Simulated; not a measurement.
in.yaml

```yaml
crystal:
  periodic: [false, false, false]
  atoms:
    - {symbol: B, position_ang: [0.000000, 0.000000, 0.115089]}
    - {symbol: B, position_ang: [0.000000, 0.000000, -1.407623]}
    - {symbol: H, position_ang: [0.000000, 0.000000, 1.292533]}
basis:
  gaussian: {orbitals: 6-31G}
magnetization: {spin_polarized: false, initial_magnetization: 1}
correlation: {active_space: {window: {electrons: 1, orbitals: 10}}}
accuracy: high
```

```sh
$ dft run in.yaml --threads 1 --pin off --events-out ev --progress --plain --max-ram 2393MiB
```

Roughly how long does this take on 1 thread of Arm Neoverse V1, shared host, and how much host memory?

0.72 s wall and 0.07 GiB.

```
455 factors; integrals over basis functions are off by at most 3.2e-9 eV
mean field evaluation 1: about -1351.2864 eV, gradient 1.1e1 eV
mean field evaluation 2: about -1351.2883 eV, gradient 1.1e1 eV
mean field evaluation 4: about -1352.0998 eV, gradient 1.2e0 eV
mean field evaluation 8: about -1352.1251 eV, gradient 8.8e-5 eV
mean field evaluation 16: about -1350.6211 eV, gradient 4.0e-1 eV
mean field evaluation 32: about -1350.6164 eV, gradient 1.4e-8 eV
mean field evaluation 64: about -1350.6164 eV, gradient 1.3e-8 eV
mean field evaluation 96: about -1350.7491 eV, gradient 1.1e0 eV
mean field evaluation 128: about -1352.0967 eV, gradient 1.2e0 eV
mean field -1352.57991335 eV, -49.7063950042 hartree, gradient 2.2e-8 eV, S^2 0.750000; 7 other end points of the search recorded, 0 dependent functions left out
reference -1352.57991335 eV, -49.7063950042 hartree; 6, 5 occupied and 14, 15 virtual orbitals, 455 factors
state -1352.57991335 eV, -49.7063950042 hartree
Total energy: -1352.57991335 eV, -49.7063950042 hartree
```
